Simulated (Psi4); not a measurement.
# HF/STO-3G run of CCl2 (dichloromethylene)

What is the energy change on altering one bond length of CCl2 (dichloromethylene) at HF/STO-3G? 

The calculation is run with Psi4 1.11.

## (1) The structure to begin with

The species is CCl2 (3 atoms), meant as a singlet with charge 0. SMILES: `Cl[C]Cl`. The shape is that of a PBE0-D4/def2-TZVP optimisation.

Bond lengths: Cl1–C2 1.708 Å, C2–Cl3 1.708 Å. Angles: Cl1–C2–Cl3 109.5°.

## (2) Energy and forces at HF/STO-3G

Input file ccl2.dat:

```
memory 1600 MB

molecule geom {
  Cl
  C 1 1.707941
  Cl 2 1.707972 1 109.48262
  symmetry c1
}

set {
  basis         STO-3G
  puream        true
  e_convergence 1e-09
  d_convergence 1e-08
  scf_type      pk
}

result, w = gradient("hf", return_wfn=True)
oeprop(w, "WIBERG_LOWDIN_INDICES", "LOWDIN_CHARGES", "MULLIKEN_CHARGES")
print_variables()
```

The run is started by

```
$ psi4 ccl2.dat ccl2.out -n 1
```

ccl2.out:

```text
[...]
  Running in c1 symmetry.
[...]
  Nuclear repulsion =  118.034058019564640
[...]
  Multiplicity = 1
[...]
  Nalpha       = 20
  Nbeta        = 20
[...]
    Number of basis functions: 23
[...]
   @RHF iter   1:  -946.35448476054933   -8.70062e-01   1.18325e-02 ADIIS/DIIS
[...]
   @RHF iter  10:  -946.42077910778221    2.27374e-13   2.18137e-09 DIIS
[...]
    Orbital Energies [Eh]
    ---------------------
    Doubly Occupied:
       1A   -103.778497     2A   -103.778480     3A    -11.177379
       4A    -10.458234     5A    -10.457893     6A     -7.902352
       7A     -7.902188     8A     -7.896882     9A     -7.896843
      10A     -7.896038    11A     -7.895597    12A     -1.185223
      13A     -1.061613    14A     -0.745931    15A     -0.558300
      16A     -0.536888    17A     -0.512753    18A     -0.446121
      19A     -0.427343    20A     -0.345546
[...]
  @RHF Final Energy:  -946.42077910778221
   => Energetics <=
    Nuclear Repulsion Energy =            118.0340580195646396
    One-Electron Energy =               -1543.1894724872613551
    Two-Electron Energy =                 478.7346353599145914
    Total Energy =                       -946.4207791077822094
[...]
 Multipole Moments:
 ------------------------------------------------------------------------------------
     Multipole            Electronic (a.u.)      Nuclear  (a.u.)        Total (a.u.)
 ------------------------------------------------------------------------------------
 L = 1.  Multiply by 2.5417464519 to convert [e a0] to [Debye]
 Dipole X            :          0.2655370           -0.2158728            0.0496642
 Dipole Y            :          0.1877960           -0.1526088            0.0351872
 Dipole Z            :          0.0000000            0.0000000            0.0000000
 Magnitude           :                                                    0.0608660
[...]
  -Total Gradient:
     Atom            X                  Y                   Z
    ------   -----------------  -----------------  -----------------
       1        0.000508986697    -0.065345238750     0.000000000000
       2        0.060903653436     0.043078954788    -0.000000000000
       3       -0.061412640125     0.022266283965     0.000000000000
[...]
  Mulliken Charges: (a.u.)
   Center  Symbol    Alpha    Beta     Spin     Total
       1    CL     8.53817  8.53817  0.00000 -0.07634
       2     C     2.92365  2.92365  0.00000  0.15270
       3    CL     8.53818  8.53818  0.00000 -0.07636
   Total alpha = 20.00000, Total beta = 20.00000, Total charge = -0.00000
  Lowdin Charges: (a.u.)
   Center  Symbol    Alpha    Beta     Spin     Total
       1    CL     8.51274  8.51274  0.00000 -0.02548
       2     C     2.97451  2.97451  0.00000  0.05099
       3    CL     8.51275  8.51275  0.00000 -0.02551
[...]
```

Run time: 1.6 s. Hardware: 1 thread of Intel Xeon Platinum 8375C at 2.90GHz (Ice Lake), shared host; peak memory 0.18 GiB.

## (3) The distorted shape at the same level

Input file ccl2.dat:

```
memory 1.6 GB

molecule system {
  0 1
  Cl     1.352740    -0.554268     0.684010
  C     -0.115560    -0.810068    -0.150090
  Cl    -1.005100     0.914500    -0.454500
  symmetry c1
}

set {
  reference     rhf
  puream        true
  e_convergence 1e-09
  d_convergence 1e-08
  scf_type      pk
}

E, wfn = gradient('scf/STO-3G', return_wfn=True)
oeprop(wfn, 'LOWDIN_CHARGES', 'DIPOLE', 'MULLIKEN_CHARGES')
```

The run is started by

```
$ psi4 -n 1 ccl2.dat ccl2.out
```

ccl2.out, shortened:

```text
[...]
  Running in c1 symmetry.
[...]
  Nuclear repulsion =  110.023871131901089
[...]
  Multiplicity = 1
[...]
  Nalpha       = 20
  Nbeta        = 20
[...]
    Number of basis functions: 23
[...]
   @RHF iter   1:  -946.31693790416011   -1.09819e+00   1.31388e-02 DIIS/ADIIS
[...]
   @RHF iter  11:  -946.41683544232023   -2.27374e-13   4.10021e-09 DIIS
[...]
  @RHF Final Energy:  -946.41683544232023
   => Energetics <=
    Nuclear Repulsion Energy =            110.0238711319010889
    One-Electron Energy =               -1527.9186578639339587
    Two-Electron Energy =                 471.4779512897125073
    Total Energy =                       -946.4168354423202345
[...]
  -Total Gradient:
     Atom            X                  Y                   Z
    ------   -----------------  -----------------  -----------------
       1       -0.049197047626    -0.014739582214     0.000000000000
       2        0.082636376253    -0.034572480947     0.000000000000
       3       -0.033439328626     0.049312063170    -0.000000000000
[...]
 Multipole Moments:
 ------------------------------------------------------------------------------------
     Multipole            Electronic (a.u.)      Nuclear  (a.u.)        Total (a.u.)
 ------------------------------------------------------------------------------------
 L = 1.  Multiply by 2.5417464519 to convert [e a0] to [Debye]
 Dipole X            :          0.4701953           -0.1022008            0.3679945
 Dipole Y            :         -0.1275095           -0.2666659           -0.3941754
 Dipole Z            :         -0.0000000           -0.0000000           -0.0000000
 Magnitude           :                                                    0.5392534
[...]
  Mulliken Charges: (a.u.)
   Center  Symbol    Alpha    Beta     Spin     Total
       1    CL     8.52303  8.52303  0.00000 -0.04606
       2     C     2.87688  2.87688  0.00000  0.24625
       3    CL     8.60010  8.60010  0.00000 -0.20019
   Total alpha = 20.00000, Total beta = 20.00000, Total charge =  0.00000
  Lowdin Charges: (a.u.)
   Center  Symbol    Alpha    Beta     Spin     Total
       1    CL     8.49500  8.49500  0.00000  0.01001
       2     C     2.91829  2.91829  0.00000  0.16341
       3    CL     8.58671  8.58671  0.00000 -0.17342
[...]
```

It took 1.6 s on 1 thread of Intel Xeon Platinum 8375C at 2.90GHz (Ice Lake), shared host; peak memory 0.18 GiB.

## (4) Outcome

At HF/STO-3G:

```
                                                          quantity          value
                                         first shape: total energy  -946.42078 Eh
                                        first shape: dipole moment         0.15 D
                                          first shape: HOMO energy       -9.40 eV
                                          first shape: LUMO energy        3.77 eV
                                        first shape: HOMO–LUMO gap       13.18 eV
                             first shape: largest force on an atom     3.836 eV/Å
                                     distorted shape: total energy  -946.41684 Eh
                                    distorted shape: dipole moment         1.37 D
                                      distorted shape: HOMO energy       -9.72 eV
                                      distorted shape: LUMO energy        3.10 eV
                                    distorted shape: HOMO–LUMO gap       12.82 eV
                         distorted shape: largest force on an atom     4.606 eV/Å
energy change with the C2–Cl3 bond stretched from 1.708 to 1.964 Å       0.107 eV
```

What this shows: With the C2–Cl3 bond stretched from 1.708 to 1.964 Å the energy rises by 0.11 eV (10.4 kJ/mol). The first shape isn't relaxed at this level, so the change isn't measured from a minimum. The minimal basis adds a large error of its own. The largest force (first shape) is 3.84 eV/Å: the shape isn't a stationary point for this species at this level. Mulliken charges (distorted shape) run from -0.20 on Cl3 to +0.25 on C2.
